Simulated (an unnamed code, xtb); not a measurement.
Relative energy of two isomers of C2H4ClF

Structure X is `FCCCl`, a singlet and structure Y is `C[C@H](F)Cl`, a singlet. Both are isolated molecules in the gas phase, relaxed with PBE0-D3(BJ)/def2-SVP, each in the lowest conformer that the search found.

Energies in hartree; the thermal terms are from PBE0-D3(BJ)/def2-SVP harmonic frequencies (ideal gas, rigid rotor, one conformer each, 298.15 K, 1 atm) and include the zero-point energy:

|  | X | Y |
| --- | --- | --- |
| E, CCSD(T)/def2-TZVP | −637.920341 | −637.927736 |
| zero-point energy | 0.060015 | 0.059260 |
| H(298 K) − E | 0.065561 | 0.064719 |
| G(298 K) − E | 0.032022 | 0.031599 |

**Question.** Work out ΔE, ΔE₀, ΔH and ΔG for X → Y in kcal/mol (1 Eh = 627.51 kcal/mol) and the equilibrium ratio [Y]/[X].

**Answer.** 1. ΔE = −637.927736 − (−637.920341) = −0.007395 Eh = −4.64 kcal/mol.
2. ΔE₀ = ΔE + ΔZPE = −0.007395 + (−0.000755) Eh = −5.11 kcal/mol.
3. ΔH = ΔE + (−0.000842) Eh = −5.17 kcal/mol.
4. ΔG = ΔE + (−0.000423) Eh = −4.91 kcal/mol, so ΔS = (ΔH − ΔG)/T = −3.7 J/(mol K).
5. kT = 0.9442 mEh, so K = [Y]/[X] = exp(−ΔG/kT) = exp(+8.28) ≈ 3.9 × 10^3.

Structure Y is favoured at this temperature. An error of 1 kcal/mol in ΔG would change K by a factor of 5.4. Mirror images and further conformers aren't counted.

As drawn, both hold the same kinds of bond in the same numbers. Structure X has 0 methyl groups, Y 1.

Other levels gave ΔE = −2.9 (GFN2-xTB); −5.8 (HF/STO-3G, GFN2-xTB geometries); −6.8 (r2SCAN-D4/def2-SVP, GFN2-xTB geometries); −5.7 (PBE0-D3(BJ)/def2-SVP); −2.9 (HF/def2-TZVP); −4.9 (MP2/def2-TZVP) kcal/mol. The correlated steps freeze 8 core orbitals. Programs: unnamed code, xtb 6.7.1.

Wall time of the runs with 8 atoms in the input: unnamed code (10 runs), 0.1 to 46 s each. They ran on 2 threads of Arm Neoverse V1. The hosts were shared, so the times are rough. The unnamed code was a development build.
